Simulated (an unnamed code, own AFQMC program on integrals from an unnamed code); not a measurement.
Two steps: the unnamed code writes the Fock matrix and Cholesky factors of the valence space, and afqmc projects on them the lowest state that overlaps trial and start.

```yaml
crystal:
  periodic: [false, false, false]
  atoms:
    - {symbol: C, position_ang: [-0.707305, -2.838630, 0.396228]}
    - {symbol: N, position_ang: [-0.035628, -1.625762, 0.539394]}
    - {symbol: Ta, position_ang: [0.873770, 0.059563, 0.799449]}
    - {symbol: C, position_ang: [1.926078, 0.852011, -0.900789]}
    - {symbol: Cl, position_ang: [1.108025, 1.509651, 2.617977]}
    - {symbol: H, position_ang: [-0.579546, -3.172712, -0.656812]}
    - {symbol: H, position_ang: [-1.798371, -2.753589, 0.556756]}
    - {symbol: H, position_ang: [-0.291787, -3.646707, 1.026734]}
    - {symbol: H, position_ang: [1.534300, 1.813316, -1.278975]}
    - {symbol: H, position_ang: [3.019793, 0.935319, -0.768641]}
    - {symbol: H, position_ang: [1.734771, 0.078439, -1.674721]}
basis:
  gaussian: {orbitals: def2-SVP}
magnetization: {spin_polarized: true, initial_magnetization: 3}
correlation: {method: ccsd_t, electrons: outside_noble_gas, hamiltonian_folder: ham}
```

```sh
$ dft run in.yaml --threads 1 --pin off --events-out ev --progress --plain --max-ram 24576MiB --backend cuda --devices 0, --max-vram 18GiB
```

afqmc runs on the folder ham with

```
--method phaseless --trial cisd --walkers 700 --populations 10 --least-time 60 --time-step 0.005 --steps-per-block 50 --equilibration-blocks 40 --max-blocks 4000 --target-error 0.00034 --factor-cut 1e-05 --start spin_pure --seed 280 --release-times 0.24,0.48,0.8,1.2 --release-step 0.04 --release-every 5 --taylor-order 6
```

Times are imaginary, in 1/Eh. The walk had a cap of 351 s. With eight or more populations the least sampling time is a fifth of least-time, and the error comes from their spread. Core potentials past Kr, no spin–orbit coupling.

Log:

```
orbitals 110  electrons 17 14  factors 956 of 1223
reference energy -649.33422629 Eh
CCSD correlation -0.71672457 Eh in 23 cycles, weight of the determinant in the CISD state 0.7439
energy of the start -650.049889 Eh
 block  time / (1/Eh)  mean weight  energy / Eh
     1     0.250  1.0002  -650.017382
     2     0.500  1.0008  -650.031400
     3     0.750  0.9995  -650.045573
     4     1.000  1.0005  -650.053632
     5     1.250  1.0001  -650.063375
     8     2.000  0.9998  -650.065312
    13     3.250  0.9988  -650.078210
    22     5.500  1.0013  -650.081196
    31     7.750  0.9986  -650.070326
    40    10.000  1.0011  -650.078105
    49    12.250  1.0006  -650.086270
    58    14.500  1.0008  -650.077162
    67    16.750  0.9999  -650.080455
    76    19.000  1.0011  -650.071824
    85    21.250  1.0000  -650.079740
    94    23.500  0.9995  -650.074898
   103    25.750  0.9996  -650.070734
   112    28.000  0.9998  -650.084834
   121    30.250  1.0003  -650.080888
   130    32.500  1.0006  -650.082730
   139    34.750  1.0006  -650.083688
error from the spread of 10 populations
released: time / (1/Eh)  energy / Eh  error  mean overlap
  0.24  -650.077851  0.000897  1.0002
  0.48  -650.079262  0.000981  0.9962
  0.80  -650.081229  0.001727  0.9626
  1.20  -650.080988  0.001623  0.9416
energy -650.077813 +/- 0.000820 Eh
(rows thinned)
```

The run passed its tests (sampling time, drift between the halves within three errors, error under three times the target), which doesn't prove that it has relaxed, ending at its cap on processor time.

Against this walk (error 22.3 meV) on the same determinant: CCSD(T) 82.0 meV higher. The error is statistical and leaves out the bias of the constraint. None of these is a sure reference here. Released to 1.20 1/Eh the energy moves by -86 ± 49 meV (both errors), within twice the noise.

Cautions: constraint bias not in the error; error above the target (22.3 against 9.3 meV); no spin-orbit coupling; outer-core shells of the metal frozen; higher spins were not checked.

The walk took 5.9 min on 1 × NVIDIA H100 80GB HBM3 with 2 threads of AMD EPYC 7R13 Processor (Zen 3) (shared host) (the card was shared). The log's last line is the phaseless energy.
